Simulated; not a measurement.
Reaction (substitution at a C–Cl bond): `F/C=C(\F)Cl` + H–F → `FC=C(F)F` + HCl

Calculated with an electronic-structure code (gas phase, PBE0-D4/def2-TZVP geometries, no zero-point term in ΔE). CCSD(T)/CBS adds triple-zeta CCSD(T) − MP2 to the extrapolated MP2 energy (def2 sets, frozen cores). This one scheme is used for every species. DFT in def2-TZVPP. B3LYP here is the variant with VWN-RPA as its local correlation; programs differ in this. HSE06 is defined as in plane-wave codes.

```
         level  ΔE (kJ/mol)
        PBE-D4          7.3
     revPBE-D4         11.3
         B3LYP         -2.2
         HSE06          2.8
 CCSD/def2-SVP        -17.8
 HF/def2-TZVPP        -15.7
MP2/def2-QZVPP         20.7
  HF/CBS(def2)        -15.3
```

(1) What does CCSD(T)/CBS give? (An estimate is asked.)

(2) What do rigid-rotor, harmonic-oscillator terms from PBE0-D4/def2-TZVP frequencies (298.15 K, 1 bar) make of the CCSD(T)/CBS value? (Best estimate.)

Largest T1 diagnostic among the species: 0.013.

Results:

(1) Computed: +13.1 kJ/mol. The listed levels differ from it by -5.8, -1.8, -15.3, -10.3, -30.9, -28.8, 7.6, -28.4 kJ/mol.

(2) The program gave: ΔZPE = -2.8 kJ/mol, ΔH = +9.5 kJ/mol, ΔS = 2 J/(mol·K), ΔG = +8.9 kJ/mol.

The D4 term adds +4.7 kJ/mol with B3LYP and +2.5 kJ/mol with PBE0; it sums over pairs of atoms, weighted by their polarisabilities, and B3LYP, whose exchange is more repulsive, gets the larger term. From BLYP to BHLYP (50 % exact exchange), in def2-TZVPP and without D4, ΔE moves by −4.8 kJ/mol. In def2-TZVPP, CCSD(T) changes the Hartree–Fock value by +21.4 kJ/mol (the triples alone add +3.7 kJ/mol) and MP2 changes it by +32.0 kJ/mol.

CCSD(T)/CBS has its own doubt, a few kJ/mol and more with outer-core shells, so smaller differences from it don't rank the levels.

Wall-clock times of runs on species here (2 to 6 atoms): revPBE-D4/def2-TZVPP single point (4 runs), 0.15 to 0.95 s each; PBE0-D4/def2-TZVPP single point (4 runs), 0.15 to 1.4 s each; CCSD(T)/def2-SVP single point (4 runs), 0.1 to 2.2 s each; PBE0-D4/def2-TZVP relaxation (4 runs), 0.65 to 12 s each; MP2/def2-QZVPP single point (2 runs), 5.5 to 7.5 s each; PBE0-D4/def2-TZVP vibrational analysis (4 runs), 1.2 to 42 s each. They ran on 2 threads (processor not recorded). The program was a development build.
